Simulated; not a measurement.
Input for the program: R-r2SCAN/def2-TZVPPD on CH6Si (SMILES C[SiH3]) with ghost functions, monomers drawn apart or pushed together. Files ending in .json are basis or fitting sets from the Basis Set Exchange.

Input:
```yaml
crystal:
  periodic: [false, false, false]
  atoms:
    - {symbol: C, position_ang: [1.63742731, -0.26882622, 5.50592405]}
    - {symbol: Si, position_ang: [-0.22374065, -0.14148172, 5.30588945]}
    - {symbol: H, position_ang: [1.91039542, -1.20665390, 5.99322883]}
    - {symbol: H, position_ang: [2.01722410, 0.55099472, 6.11841929]}
    - {symbol: H, position_ang: [2.14596629, -0.23106596, 4.54115537]}
    - {symbol: H, position_ang: [-0.74293154, -1.25883920, 4.48064991]}
    - {symbol: H, position_ang: [-0.59733213, 1.13429093, 4.64876181]}
    - {symbol: H, position_ang: [-0.88759362, -0.19421160, 6.63119710]}
basis:
  gaussian:
    orbitals: def2-TZVPPD.json
    ghost_atoms:
      - {symbol: C, position_ang: [-0.97873454, 0.27068684, 0.08908534]}
      - {symbol: N, position_ang: [0.42796626, 0.15752885, 0.47034665]}
      - {symbol: H, position_ang: [-1.23483001, -0.54924968, -0.58361660]}
      - {symbol: H, position_ang: [-1.12707285, 1.20073525, -0.46169034]}
      - {symbol: H, position_ang: [-1.68813673, 0.25599230, 0.92701826]}
      - {symbol: H, position_ang: [0.59615197, -0.70615524, 0.97161587]}
      - {symbol: H, position_ang: [0.69621165, 0.91703106, 1.08415675]}
hamiltonian:
  xc: {name: r2SCAN}
scf: {lower_state_search: off}
```

It printed:

```
WARN dft: RAYON_NUM_THREADS=2 ignored (pool sized by the plan → 2); use --threads N
Functional definition: r2SCAN
these checks for a lower state are left out or cut short: stability, starts, cluster_reference, orbital_swaps, neighbouring_geometries, increment
integrals: 0.30 GiB planned
1426 factors; their error is unknown
mean field: 2.10 GiB planned
mean field evaluation 1: about -9005.1519 eV, gradient 5.4e1 eV
mean field evaluation 2: about -8999.5959 eV, gradient 6.5e1 eV
mean field evaluation 4: about -9011.7134 eV, gradient 1.4e0 eV
mean field evaluation 8: about -9011.6907 eV, gradient 4.6e-1 eV
mean field evaluation 16: about -9011.6909 eV, gradient 1.3e-5 eV
mean field -9011.69092509 eV, -331.1735331534 hartree, gradient 4.0e-6 eV, S^2 0.000000; 0 other end points of the search recorded, 0 dependent functions left out
reference -9011.69093839 eV, -331.1735336425 hartree; 13, 13 occupied and 333, 333 virtual orbitals, 1426 factors
Total energy: -9011.69093839 eV, -331.1735336425 hartree
Checks for a lower state left out: stability, starts, cluster_reference, orbital_swaps, neighbouring_geometries, increment
```

The calculation finished and met its thresholds.

Cost: very roughly 10 core-seconds.
